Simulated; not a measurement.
A nudged elastic band was laid between two geometries of C2H4N (7 atoms, charge -1, multiplicity 1).

Theory: UKS B3LYP-D4/def2-SVP.

| Property | Result |
| --- | --- |
| movable images | 5 |
| climbing image | yes |
| spring | 5.0 eV/Å² |
| optimiser | quadratic models (default) |
| start path | through a guess of the saddle point |
| force threshold | 0.05 eV/Å |
| iteration limit | 60 |
| end points | relaxed |

First end point:

```xyz
7
Properties=species:S:1:pos:R:3
C -0.675 0.356 -0.329
C 0.111 -0.653 0.548
N 1.391 -0.419 0.418
H -1.381 0.940 0.298
H -0.020 1.073 -0.892
H -1.313 -0.186 -1.059
H 1.886 -1.112 1.018
```

Last end point:

```xyz
7
Properties=species:S:1:pos:R:3
C -0.564 0.843 -0.356
C 0.067 -0.307 0.108
N 1.357 -0.516 0.372
H -1.646 0.856 -0.524
H 0.006 1.759 -0.562
H -0.665 -1.148 0.266
H 1.445 -1.488 0.697
```

What changes between the two ends?

Bonds broken: C1–H6. Bonds formed: C2–H6.

Give the energies along the band, and the barrier.

The forces met the threshold. The highest image is number 3 of 0 to 6, 165.2 kJ/mol above the first end and 258.0 kJ/mol above the last; the last end lies 92.8 kJ/mol below the first. Neighbouring images differ by up to 1.2 eV, so the band resolves the path poorly. A vibrational analysis at the climbing image gives one clearly imaginary mode, 1620i cm⁻¹: a first-order saddle point. The orbitals stay closed-shell, which can raise the energy where a bond breaks towards radicals; this wasn't checked here. Limits of this set-up: an anion without diffuse functions, the dipole of an ion depends on the origin.

```csv
image,path coordinate (Å),energy (kJ/mol),C1–H6 (Å),C2–H6 (Å)
0,0.00,0.0,1.11,2.20
1,0.47,4.9,1.11,2.11
2,0.95,59.5,1.13,1.74
3,1.42,165.2,1.37,1.34
4,1.87,50.0,1.72,1.15
5,2.31,-66.2,1.98,1.12
6,2.76,-92.8,2.09,1.13
```

What is the geometry of the highest image?


```xyz
7
Properties=species:S:1:pos:R:3
C -0.594 0.643 -0.324
C 0.081 -0.401 0.425
N 1.391 -0.526 0.369
H -1.607 0.909 0.014
H -0.043 1.470 -0.861
H -0.862 -0.688 -0.479
H 1.634 -1.406 0.856
```

The band took 7 iterations and of the order of 90 core-seconds.

The run took 92 s on 1 thread of Arm Neoverse V1, on a shared host, peak memory 0.14 GiB.
